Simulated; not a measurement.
Input for the program: R-PBE0/def2-TZVPPD on CH2F2 (SMILES FCF) with ghost functions. Files ending in .json are basis or fitting sets from the Basis Set Exchange.

Input:
```yaml
crystal:
  periodic: [false, false, false]
  atoms:
    - {symbol: F, position_ang: [0.68802618, -0.70510848, 3.74615317]}
    - {symbol: C, position_ang: [0.29158166, 0.43971508, 3.12719194]}
    - {symbol: F, position_ang: [-0.96070809, 0.22613182, 2.60234160]}
    - {symbol: H, position_ang: [0.96935449, 0.65677777, 2.30309635]}
    - {symbol: H, position_ang: [0.21389083, 1.23390006, 3.87016953]}
basis:
  gaussian:
    orbitals: def2-TZVPPD.json
    ghost_atoms:
      - {symbol: O, position_ang: [0.24599637, 0.28892396, -0.05210332]}
      - {symbol: H, position_ang: [0.38210262, -0.47114322, -0.62652152]}
      - {symbol: H, position_ang: [-0.54111725, 0.08411645, 0.46665587]}
hamiltonian:
  xc: {name: PBE0}
scf: {lower_state_search: off}
```

The head of its log:

```
WARN dft: RAYON_NUM_THREADS=1 ignored (pool sized by the plan → 1); use --threads N
Functional definition: PBE0
these checks for a lower state are left out or cut short: stability, starts, cluster_reference, orbital_swaps, neighbouring_geometries, increment
integrals: 0.11 GiB planned
972 factors; their error is unknown
mean field: 1.04 GiB planned
mean field evaluation 1: about -6498.4401 eV, gradient 2.9e1 eV
mean field evaluation 2: about -6498.1502 eV, gradient 3.4e1 eV
```

Q: Predict the final total energy.

A: -238.8566 hartree.
